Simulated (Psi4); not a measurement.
**CCl3 (SMILES Cl[C](Cl)Cl): USVWN5/6-311+G(d,p)**

Aim: the vertical electron affinity of CCl3 at USVWN5/6-311+G**, from 2 runs. 

The calculation is run with Psi4 1.11.

1 further run of the same task is left out (set aside as unsound or not needed).

**1. Starting point**

CCl3 has 4 atoms, charge 0, and is taken as a doublet. As SMILES, `Cl[C](Cl)Cl`. The coordinates come from a GFN2-xTB relaxation.

Bond lengths: Cl1–C2 1.710 Å, C2–Cl3 1.710 Å, C2–Cl4 1.710 Å. Angles: Cl1–C2–Cl3 116.2°, Cl1–C2–Cl4 116.3°, Cl3–C2–Cl4 116.1°.

**2. Energy and forces at USVWN5/6-311+G(d,p)**

Input file job.dat:

```
memory 1600 mb

molecule {
  0 2
  Cl     0.904330    -0.610000     1.276270
  C      0.127080    -0.136620    -0.171570
  Cl    -1.468980    -0.709130    -0.392060
  Cl     0.437570     1.455750    -0.712630
  symmetry c1
}

set {
  basis                6-311+G**
  reference            uks
  puream               true
  e_convergence        1e-09
  d_convergence        1e-08
  scf_type             pk
  dft_radial_points    99
  dft_spherical_points 590
  maxiter              200
}

e, wfn = gradient('scf', dft_functional={"name": "SVWN5", "x_functionals": {"LDA_X": {}}, "c_functionals": {"LDA_C_VWN": {}}}, return_wfn=True)
oeprop(wfn, 'WIBERG_LOWDIN_INDICES', 'MULLIKEN_CHARGES', 'DIPOLE')
```

Command:

```sh
$ psi4 -n 1 job.dat job.out
```

job.out:

```text
[...]
  Running in c1 symmetry.
[...]
  Nuclear repulsion =  252.705601013224538
[...]
  Multiplicity = 2
[...]
  Nalpha       = 29
  Nbeta        = 28
[...]
    Number of basis functions: 112
[...]
   @UKS iter   1: -1413.75785041180575    2.98519e-01   5.08329e-03 DIIS/ADIIS
[...]
   @UKS iter  12: -1413.91085951676791   -4.32010e-12   5.01181e-09 DIIS
[...]
   @S^2 Observed:                7.517096661E-01
[...]
    Orbital Energies [Eh]
    ---------------------
    Alpha Occupied:
       1A   -100.394704     2A   -100.394679     3A   -100.394604
       4A     -9.954591     5A     -9.194652     6A     -9.194618
       7A     -9.194551     8A     -7.057238     9A     -7.057212
      10A     -7.057147    11A     -7.046126    12A     -7.046100
      13A     -7.046041    14A     -7.044529    15A     -7.044503
      16A     -7.044440    17A     -0.898043    18A     -0.801767
      19A     -0.801611    20A     -0.573397    21A     -0.468344
      22A     -0.468228    23A     -0.417475    24A     -0.337942
      25A     -0.337800    26A     -0.318686    27A     -0.318571
      28A     -0.293009    29A     -0.194650
    Alpha Virtual:
[...]
  @UKS Final Energy: -1413.91085951676791
   => Energetics <=
    Nuclear Repulsion Energy =            252.7056010132245376
    One-Electron Energy =               -2458.9858561769733569
    Two-Electron Energy =                 877.5301846115991111
    DFT Exchange-Correlation Energy =     -85.1607889646181775
    Empirical Dispersion Energy =           0.0000000000000000
    VV10 Nonlocal Energy =                  0.0000000000000000
    Total Energy =                      -1413.9108595167679141
[...]
  -Total Gradient:
     Atom            X                  Y                   Z
    ------   -----------------  -----------------  -----------------
       1       -0.001399407067     0.001058170855     0.000491033376
       2        0.002484805659    -0.002596935263    -0.003213258985
       3        0.000116687825     0.001378687406     0.001375110344
       4       -0.001206129578     0.000167169757     0.001355711377
[...]
 Multipole Moments:
 ------------------------------------------------------------------------------------
     Multipole            Electronic (a.u.)      Nuclear  (a.u.)        Total (a.u.)
 ------------------------------------------------------------------------------------
 L = 1.  Multiply by 2.5417464519 to convert [e a0] to [Debye]
 Dipole X            :         -0.1015221            0.0477646           -0.0537575
 Dipole Y            :          0.1096821           -0.0513503            0.0583318
 Dipole Z            :          0.1380100           -0.0644877            0.0735223
 Magnitude           :                                                    0.1081572
[...]
  Mulliken Charges: (a.u.)
   Center  Symbol    Alpha    Beta     Spin     Total
       1    CL     8.41440  8.31785  0.09655  0.26775
       2     C     3.75624  3.04591  0.71032 -0.80215
       3    CL     8.41486  8.31827  0.09660  0.26687
       4    CL     8.41450  8.31797  0.09653  0.26753
   Total alpha = 29.00000, Total beta = 28.00000, Total charge =  0.00000
  Wiberg Bond Indices using Orthogonal Lowdin Orbitals:
  Total Bond Index:
  Irrep: 1 Size: 4 x 4
[...]
```

Run time: 25 s. Hardware: 1 thread of Intel Xeon Platinum 8488C (Sapphire Rapids), shared host; peak memory 0.58 GiB.

**3. The singlet anion at the same level**

Input file calc.py:

```python
import psi4

psi4.set_memory(1600000000)
psi4.set_num_threads(1)
psi4.core.set_output_file('run.log', False)

molecule = psi4.geometry("""
-1 1
Cl     1.70893603    -1.15273294     2.41180076
C      0.24014640    -0.25817438    -0.32422031
Cl    -2.77596988    -1.34006149    -0.74088602
Cl     0.82688746     2.75096881    -1.34667553
units au
symmetry c1
no_reorient
no_com
""")

psi4.set_options({
    'basis': '6-311+G**',
    'puream': True,
    'e_convergence': 1e-09,
    'd_convergence': 1e-08,
    'scf_type': 'pk',
    'dft_radial_points': 99,
    'dft_spherical_points': 590,
})

e_tot, wfn = psi4.gradient("scf", dft_functional={"name": "SVWN5", "x_functionals": {"LDA_X": {}}, "c_functionals": {"LDA_C_VWN": {}}}, return_wfn=True)
print('gradient / Eh bohr^-1')
print(e_tot.np.round(6))
print(f'energy = {wfn.energy():.10f} Eh')
```

Command:

```sh
$ python calc.py
```

run.log:

```text
[...]
  Running in c1 symmetry.
[...]
  Nuclear repulsion =  252.705600999740426
[...]
  Multiplicity = 1
[...]
  Nalpha       = 29
  Nbeta        = 29
[...]
    Number of basis functions: 112
[...]
   @RKS iter   1: -1413.58800153494803    4.68368e-01   7.50676e-03 DIIS/ADIIS
[...]
   @RKS iter  13: -1413.94804462599291   -2.50111e-12   9.64776e-10 DIIS
[...]
    Orbital Energies [Eh]
    ---------------------
    Doubly Occupied:
       1A   -100.178168     2A   -100.178149     3A   -100.178080
       4A     -9.662361     5A     -8.978209     6A     -8.978181
       7A     -8.978118     8A     -6.839999     9A     -6.839980
      10A     -6.839921    11A     -6.829540    12A     -6.829521
      13A     -6.829462    14A     -6.828726    15A     -6.828708
      16A     -6.828653    17A     -0.666795    18A     -0.581959
      19A     -0.581814    20A     -0.346478    21A     -0.243719
      22A     -0.243595    23A     -0.180652    24A     -0.129499
      25A     -0.129356    26A     -0.108376    27A     -0.108269
      28A     -0.087827    29A      0.070199
[...]
  @RKS Final Energy: -1413.94804462599291
   => Energetics <=
    Nuclear Repulsion Energy =            252.7056009997404260
    One-Electron Energy =               -2471.4258214756218877
    Two-Electron Energy =                 890.1979610432939580
    DFT Exchange-Correlation Energy =     -85.4257851934055594
    Empirical Dispersion Energy =           0.0000000000000000
    VV10 Nonlocal Energy =                  0.0000000000000000
    Total Energy =                      -1413.9480446259929067
[...]
 Multipole Moments:
 ------------------------------------------------------------------------------------
     Multipole            Electronic (a.u.)      Nuclear  (a.u.)        Total (a.u.)
 ------------------------------------------------------------------------------------
 L = 1.  Multiply by 2.5417464519 to convert [e a0] to [Debye]
 Dipole X            :          2.6505766           -2.6416102            0.0089664
 Dipole Y            :         -2.8497607            2.8399182           -0.0098425
 Dipole Z            :         -3.5788757            3.5667447           -0.0121310
 Magnitude           :                                                    0.0180120
[...]
  -Total Gradient:
     Atom            X                  Y                   Z
    ------   -----------------  -----------------  -----------------
       1       -0.001892222058    -0.002503859454    -0.026929924245
       2       -0.027883425479     0.030188266942     0.037959449731
       3        0.026226658654    -0.001082822149    -0.007301027371
       4        0.003545099660    -0.026594663788    -0.003720024933
[...]
```

Standard output:

```text
gradient / Eh bohr^-1
[[-0.001892 -0.002504 -0.02693 ]
 [-0.027883  0.030188  0.037959]
 [ 0.026227 -0.001083 -0.007301]
 [ 0.003545 -0.026595 -0.00372 ]]
energy = -1413.9480446260 Eh
```

It took 21 s on 1 thread of Intel Xeon Platinum 8488C (Sapphire Rapids), shared host; peak memory 0.58 GiB.

**4. Results**

Level: USVWN5/6-311+G**.

```
                                                            quantity           value
                                          doublet CCl3: total energy  -1413.91086 Eh
                                         doublet CCl3: dipole moment          0.27 D
                    doublet CCl3: HOMO energy (highest over α and β)        -5.30 eV
                     doublet CCl3: LUMO energy (lowest over α and β)        -4.12 eV
                                                  doublet CCl3: ⟨S²⟩           0.752
                              doublet CCl3: largest force on an atom      0.248 eV/Å
                                         singlet anion: total energy  -1413.94804 Eh
                                          singlet anion: HOMO energy         1.91 eV
                                          singlet anion: LUMO energy         3.29 eV
singlet anion: HOMO–LUMO gap (to an unbound level, set by the basis)         1.38 eV
                             singlet anion: largest force on an atom      2.877 eV/Å
                   vertical electron affinity (to the singlet anion)        1.012 eV
```

What this shows: At fixed nuclei the extra electron is bound by 1.01 eV (23 kcal/mol). Mulliken charges (doublet CCl3) run from -0.80 on C2 to +0.27 on Cl1; in a basis this large or diffuse they mean little. The HOMO (singlet anion) lies at positive energy, 1.91 eV, as semi-local functionals often give for anions; only total energies tell whether the electron is bound.
